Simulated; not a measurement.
The input, for the program:

```yaml
crystal:
  periodic: [false, false, false]
  atoms:
    - {symbol: As, position_ang: [0.000000, -0.028106, 0.000000]}
    - {symbol: H, position_ang: [0.000000, 1.044592, -1.090900]}
    - {symbol: H, position_ang: [0.000000, 1.044590, 1.090902]}
basis:
  gaussian: {orbitals: cc-pVDZ}
total_charge: 1
hamiltonian: {pseudopotentials: {relativity: none}}
correlation: {active_space: {window: {electrons: 8, orbitals: 4}, fixed_orbitals: true, states: [{multiplicity: 1, weights: [1, 1]}]}}
```

```sh
$ dft run in.yaml --threads 1 --pin off --events-out ev --progress --plain --max-ram 2393MiB
```

Log:

```
713 factors; integrals over basis functions are off by at most 2.3e-7 eV
mean field evaluation 1: about -60816.7512 eV, gradient 6.8e0 eV
mean field evaluation 2: about -60816.7601 eV, gradient 6.8e0 eV
mean field evaluation 4: about -60816.9626 eV, gradient 2.6e-1 eV
mean field evaluation 8: about -60816.9631 eV, gradient 4.2e-4 eV
mean field -60816.96306561 eV, -2234.9821694431 hartree, gradient 3.2e-6 eV, S^2 0.000000; 0 other end points of the search recorded, 0 dependent functions left out
reference -60816.96306561 eV, -2234.9821694431 hartree; 17, 17 occupied and 20, 20 virtual orbitals, 713 factors
Error: 2 states are sought, and the space of determinants holds 1 states of this symmetry and spin
```

The run gave no result to rely on (stopped by an error).

Ran on 1 thread of Arm Neoverse V1, shared host: 0.48 s wall, 0.16 GiB peak host memory.
